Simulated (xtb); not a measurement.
# [C3H3N2]− (SMILES c1cn[n-]c1) at GFN0-xTB

What is the energy change on altering one bond length of [C3H3N2]− at GFN0-xTB? 

The calculation is run with xtb 6.7.1.

4 further runs of the same task are left out: 4 set aside as unsound or not needed.

### 1 The molecule

The species is [C3H3N2]− (8 atoms), meant as a singlet with charge -1. SMILES: `c1cn[n-]c1`. The coordinates come from a GFN2-xTB relaxation.

Bond lengths: C1–C2 1.392 Å, C2–N3 1.334 Å, N3–N4 1.341 Å, C1–C5 1.392 Å, N4–C5 1.335 Å, C1–H6 1.083 Å, C2–H7 1.085 Å, C5–H8 1.085 Å. Some angles: C1–C2–N3 110.6°, C2–C1–C5 102.5°, C2–N3–N4 108.1°, N3–N4–C5 108.1°, C1–C5–N4 110.6°, C1–C2–H7 128.5°, N3–C2–H7 120.9°, C2–C1–H6 128.7°, C5–C1–H6 128.7°, C1–C5–H8 128.6°.

### 2 Energy and forces at GFN0-xTB

The input, .CHRG:

```
-1
```

The input, .UHF:

```
0
```

The input, in.coord:

```
$coord angs
    -0.4480600     0.3734800     0.5105300  C
     0.9176700     0.1131100     0.5769700  C
     1.3209700    -0.5586900    -0.5028000  N
     0.2558300    -0.7558200    -1.2935100  N
    -0.8068800    -0.2054300    -0.7030600  C
    -1.0739400     0.8954400     1.2237300  H
     1.6197900     0.3838400     1.3586600  H
    -1.7853800    -0.2459200    -1.1705200  H
$end
```

Command:

```
$ xtb in.coord --grad --gfn 0 > run.log
```

The program printed:

```text
* xtb version 6.7.1
[...]
          :  # basis functions                  26          :
[...]
          :  # electrons                        26          :
[...]
 Zeroth order Hamiltonian       ...        0 min,  0.000 sec ( 11.984%)
[...]
         ::                     SUMMARY                     ::
         :::::::::::::::::::::::::::::::::::::::::::::::::::::
         :: total energy             -15.303445480780 Eh    ::
         :: gradient norm              0.044696745698 Eh/a0 ::
         :: HOMO-LUMO gap              4.590806719259 eV    ::
         ::.................................................::
         :: H0 energy                -14.267219114104 Eh    ::
         :: repulsion energy           0.184655974689 Eh    ::
         :: electrostat energy        -1.194020354409 Eh    ::
         :: -> Gsolv                   0.000000000000 Eh    ::
         ::    -> Gsasa                0.000000000000 Eh    ::
         ::    -> Gshift               0.000000000000 Eh    ::
         :: dispersion energy         -0.002427569103 Eh    ::
         :: short-range corr.         -0.024434417853 Eh    ::
         :: add. restraining           0.000000000000 Eh    ::
         :: total charge              -1.000000000000 e     ::
         :::::::::::::::::::::::::::::::::::::::::::::::::::::
[...]
        13        2.0000           -0.4298256             -11.6961 (HOMO)
        14                         -0.2611165              -7.1053 (LUMO)
[...]
     #   Z          covCN         q      C6AA      α(0)
     1   6 C        2.984    -0.341    39.712    10.305
     2   6 C        3.100     0.278    23.409     7.905
     3   7 N        2.045    -0.517    34.232     8.717
     4   7 N        2.045    -0.517    34.224     8.716
     5   6 C        3.099     0.278    23.416     7.906
     6   1 H        0.925    -0.001     3.075     2.742
     7   1 H        0.925    -0.090     5.214     3.571
     8   1 H        0.925    -0.090     5.210     3.569
[...]
     #   Z sym  total        # sym  WBO       # sym  WBO       # sym  WBO
 ---------------------------------------------------------------------------
     1   6 C    3.973 --     5 C    1.435     2 C    1.435     6 H    0.973
     2   6 C    3.961 --     1 C    1.435     3 N    1.415     7 H    0.969
                             4 N    0.125
     3   7 N    2.839 --     2 C    1.415     4 N    1.206     5 C    0.125
     4   7 N    2.839 --     5 C    1.414     3 N    1.206     2 C    0.125
     5   6 C    3.961 --     1 C    1.435     4 N    1.414     8 H    0.969
                             3 N    0.125
     6   1 H    0.984 --     1 C    0.973
     7   1 H    0.994 --     2 C    0.969
     8   1 H    0.994 --     5 C    0.969
 ---------------------------------------------------------------------------
[...]
          | TOTAL ENERGY              -15.303445480780 Eh   |
          | GRADIENT NORM               0.044696745698 Eh/α |
          | HOMO-LUMO GAP               4.590806719259 eV   |
           -------------------------------------------------
[...]
```

Standard error:

```text
normal termination of xtb
```

It took 0.069 s on 1 thread of Intel Xeon Platinum 8175M at 2.50GHz (Skylake/Cascade Lake), shared host.

### 3 The distorted shape, same level

The input, geom.xyz:

```xyz
8

C     -0.154543     0.385626     0.650752
C      1.211187     0.125256     0.717192
N      1.614487    -0.546544    -0.362578
N      0.549347    -0.743674    -1.153288
C     -0.513363    -0.193284    -0.562838
H     -0.780423     0.907586     1.363952
H      1.913307     0.395986     1.498882
H     -1.785380    -0.245920    -1.170520
```

Command:

```
$ xtb geom.xyz --gfn 0 -c -1 -u 0 --grad --json --parallel 1 | tee geom.out
```

The program printed, cut to the lines that bear on the results:

```text
* xtb version 6.7.1
[...]
          :  # basis functions                  26          :
[...]
          :  # electrons                        26          :
[...]
 Zeroth order Hamiltonian       ...        0 min,  0.000 sec ( 12.462%)
[...]
         ::                     SUMMARY                     ::
         :::::::::::::::::::::::::::::::::::::::::::::::::::::
         :: total energy             -15.266780269888 Eh    ::
         :: gradient norm              0.114259834238 Eh/a0 ::
         :: HOMO-LUMO gap              4.597178027157 eV    ::
         ::.................................................::
         :: H0 energy                -14.212174819501 Eh    ::
         :: repulsion energy           0.166404736912 Eh    ::
         :: electrostat energy        -1.193638127814 Eh    ::
         :: -> Gsolv                   0.000000000000 Eh    ::
         ::    -> Gsasa                0.000000000000 Eh    ::
         ::    -> Gshift               0.000000000000 Eh    ::
         :: dispersion energy         -0.002508826496 Eh    ::
         :: short-range corr.         -0.024863232989 Eh    ::
         :: add. restraining           0.000000000000 Eh    ::
         :: total charge              -1.000000000000 e     ::
         :::::::::::::::::::::::::::::::::::::::::::::::::::::
[...]
        13        2.0000           -0.4294500             -11.6859 (HOMO)
        14                         -0.2605068              -7.0888 (LUMO)
[...]
          | TOTAL ENERGY              -15.266780269888 Eh   |
          | GRADIENT NORM               0.114259834238 Eh/α |
          | HOMO-LUMO GAP               4.597178027157 eV   |
           -------------------------------------------------
[...]
```

Standard error:

```text
normal termination of xtb
```

Run time: 0.06 s. Hardware: 1 thread of Intel Xeon Platinum 8175M at 2.50GHz (Skylake/Cascade Lake), shared host.

### 4 Summary of results

Level: GFN0-xTB.

| quantity | value |
| --- | --- |
| first shape: total energy | -15.30345 Eh |
| first shape: HOMO energy | -11.70 eV |
| first shape: LUMO energy | -7.11 eV |
| first shape: HOMO–LUMO gap | 4.59 eV |
| first shape: dispersion energy | -6.37 kJ/mol |
| first shape: largest force on an atom | 1.448 eV/Å |
| first shape: mean polarisability (D4 model) | 53.4 bohr³ |
| distorted shape: total energy | -15.26678 Eh |
| distorted shape: HOMO energy | -11.69 eV |
| distorted shape: LUMO energy | -7.09 eV |
| distorted shape: HOMO–LUMO gap | 4.60 eV |
| distorted shape: dispersion energy | -6.59 kJ/mol |
| distorted shape: largest force on an atom | 4.093 eV/Å |
| distorted shape: mean polarisability (D4 model) | 54.6 bohr³ |
| energy change with the C5–H8 bond stretched from 1.085 to 1.411 Å | 0.998 eV |

What this shows: With the C5–H8 bond stretched from 1.085 to 1.411 Å the energy rises by 1.00 eV (23.0 kcal/mol). The first shape isn't relaxed at this level, so the change isn't measured from a minimum. The largest force (first shape) is 1.45 eV/Å: the shape isn't a stationary point for this species at this level.
